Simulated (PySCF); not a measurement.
# One shape, several levels: C4H5N (cyclopropanecarbonitrile)

Aim: a comparison of 6 runs (B3LYP/def2-SVP, M06-2X/def2-SVP, PBE/def2-SVP, r2SCAN/def2-SVP, revPBE/def2-SVP, CCSD(T)/def2-SVP) of C4H5N (cyclopropanecarbonitrile). The job is set up through a Python script.

The results are computed with PySCF 2.14.0.

1 further run of the same task is left out (set aside as unsound or not needed).

## (1) The molecule

C4H5N has 10 atoms, charge 0, and is taken as a singlet. As SMILES, `N#CC1CC1`. The C5–H10 distance was set to 2.375 Å, away from the relaxed value. At this shape a bond of the SMILES string is far longer than usual.

Bond lengths: N1–C2 1.145 Å, C2–C3 1.420 Å, C3–C4 1.510 Å, C3–C5 1.510 Å, C4–C5 1.490 Å, C3–H6 1.084 Å, C4–H7 1.079 Å, C4–H8 1.080 Å, C5–H9 1.080 Å. Some angles: N1–C2–C3 179.6°, C2–C3–C4 118.6°, C2–C3–C5 118.5°, C4–C3–C5 59.1°, C3–C4–C5 60.4°, C3–C5–C4 60.4°, C2–C3–H6 113.6°, C4–C3–H6 118.3°, C5–C3–H6 118.4°, C3–C4–H7 117.3°.

## (2) A single-point energy at B3LYP/def2-SVP (run 1)

File mol.xyz:

```xyz
10
C4H5N
N     -1.680358    -2.510152     2.393236
C     -1.097298    -1.940172     1.589516
C     -0.382318    -1.227922     0.590936
C     -1.021748    -1.047532    -0.764534
C     -0.904108     0.119908     0.154116
H      0.690572    -1.373722     0.638506
H     -0.375538    -1.100082    -1.627564
H     -1.997928    -1.482222    -0.918784
H     -1.799298     0.487838     0.632556
H      0.698890     1.804480    -0.326860
```

File run.py:

```python
from pyscf import gto, dft

mol = gto.Mole()
mol.atom = 'mol.xyz'
mol.charge = 0
mol.basis = 'def2-svp'
mol.verbose = 3
mol.max_memory = 1860
mol.build()

calc0 = dft.RKS(mol, xc='b3lyp')
calc0.conv_tol = 1e-10
calc0.grids.level = 5
calc0.kernel()
if not calc0.converged:
    calc0 = calc0.newton().run(calc0.mo_coeff, calc0.mo_occ)

e_tot = calc0.e_tot
print('E(%s) = %.9f' % ('B3LYP', e_tot))
```

Launch:

```sh
$ OMP_NUM_THREADS=1 python run.py
```

Standard output:

```text
converged SCF energy = -209.803074473929
E(B3LYP) = -209.803074474
```

Wall time 32 s (1 thread of Intel Xeon at 2.70GHz, shared host); peak memory 0.48 GiB.

## (3) A single-point energy at M06-2X/def2-SVP (run 2)

File calc.py:

```python
from pyscf import gto, dft

mol = gto.M(
    atom='''
N   -1.680358  -2.510152   2.393236
C   -1.097298  -1.940172   1.589516
C   -0.382318  -1.227922   0.590936
C   -1.021748  -1.047532  -0.764534
C   -0.904108   0.119908   0.154116
H    0.690572  -1.373722   0.638506
H   -0.375538  -1.100082  -1.627564
H   -1.997928  -1.482222  -0.918784
H   -1.799298   0.487838   0.632556
H    0.698890   1.804480  -0.326860
''',
    max_memory=1860,
    verbose=3,
    basis='def2-svp',
)

mf = dft.RKS(mol, xc='m06-2x')
mf.conv_tol = 1e-10
mf.grids.level = 5
mf.kernel()
if not mf.converged:
    mf = mf.newton().run(mf.mo_coeff, mf.mo_occ)

energy = mf.e_tot
print('Final energy', energy)
```

Launch:

```sh
$ OMP_NUM_THREADS=1 python calc.py
```

Standard output:

```text
converged SCF energy = -209.696333343465
Final energy -209.69633334346497
```

It took 60 s on 1 thread of Intel Xeon at 2.70GHz, shared host; peak memory 0.53 GiB.

Runs 3 to 5 aren't shown in full; the table further down has their settings and results.

## (4) The energy at CCSD(T)/def2-SVP (run 6)

File run.py:

```python
from pyscf import gto, cc

mol = gto.M(
    atom='''
N     -3.175416    -4.743500     4.522561
C     -2.073593    -3.666394     3.003750
C     -0.722476    -2.320436     1.116707
C     -1.930824    -1.979549    -1.444760
C     -1.708517     0.226593     0.291237
H      1.304992    -2.595958     1.206601
H     -0.709664    -2.078854    -3.075650
H     -3.775537    -2.800994    -1.736250
H     -3.400180     0.921880     1.195358
H      1.320711     3.409973    -0.617676
''',
    spin=0,
    unit='bohr',
    charge=0,
    verbose=3,
    basis='def2-svp',
    max_memory=1860,
)

mf = mol.RHF()
mf.conv_tol = 1e-10
mf.kernel()
if not mf.converged:
    mf = mf.newton().run(mf.mo_coeff, mf.mo_occ)

mycc = cc.CCSD(mf, frozen=5)
mycc.kernel()
e_t = mycc.ccsd_t()
e_final = mycc.e_tot + e_t
print(f'total energy: {e_final:.8f} hartree')
```

Launch:

```sh
$ OMP_NUM_THREADS=1 python run.py
```

Standard output:

```text
converged SCF energy = -208.421435627601
E(CCSD) = -209.1862860819533  E_corr = -0.7648504543521377
CCSD(T) correction = -0.0374178952645859
total energy: -209.22370398 hartree
```

Run time: 50 s. Hardware: 1 thread of Intel Xeon at 2.70GHz, shared host; peak memory 0.61 GiB.

## (5) All runs side by side

```csv
run,level,integration grid,frozen core orbitals,energy (Eh),dipole moment (D) of the reference,HOMO energy (eV),LUMO energy (eV),wall time
1,B3LYP/def2-SVP,5,–,-209.803074,2.92,-7.48,-3.85,32 s
2,M06-2X/def2-SVP,5,–,-209.696333,3.08,-8.56,-2.84,60 s
3,PBE/def2-SVP,5,–,-209.542728,2.92,-6.69,-4.42,30 s
4,r2SCAN/def2-SVP,5,–,-209.673482,3.05,-6.95,-4.44,50 s
5,revPBE/def2-SVP,5,–,-209.760355,2.87,-6.67,-4.40,28 s
6,CCSD(T)/def2-SVP,–,5,-209.223704,3.00,-9.61,-0.27,50 s
```

## (6) Summary of results

```
                                          quantity          value
                               run 6: total energy  -209.22370 Eh
       run 6: dipole moment (Hartree–Fock density)         3.00 D
        run 6: HOMO energy (Hartree–Fock orbitals)       -9.61 eV
        run 6: LUMO energy (Hartree–Fock orbitals)       -0.27 eV
      run 6: HOMO–LUMO gap (Hartree–Fock orbitals)        9.34 eV
run 6: correlation energy (5 core orbitals frozen)     -802.3 mEh
                             run 6: (T) correction     -37.42 mEh
                              run 6: T1 diagnostic          0.022
```

**Reading.** Over runs 1, 2, 3, 4, 5 the dipole moment (its size) runs from 2.87 D (revPBE/def2-SVP) to 3.08 D (M06-2X/def2-SVP). Over runs 1, 2, 3, 4, 5 the HOMO–LUMO gap runs from 2.26 eV (revPBE/def2-SVP) to 5.72 eV (M06-2X/def2-SVP). Totals of different functionals can't be ranked against each other. In runs 1, 2, 3, 4, 5, 6 a closed-shell determinant meets a far-stretched bond, which it describes badly. All runs together took 4.2 min, the longest 60 s.
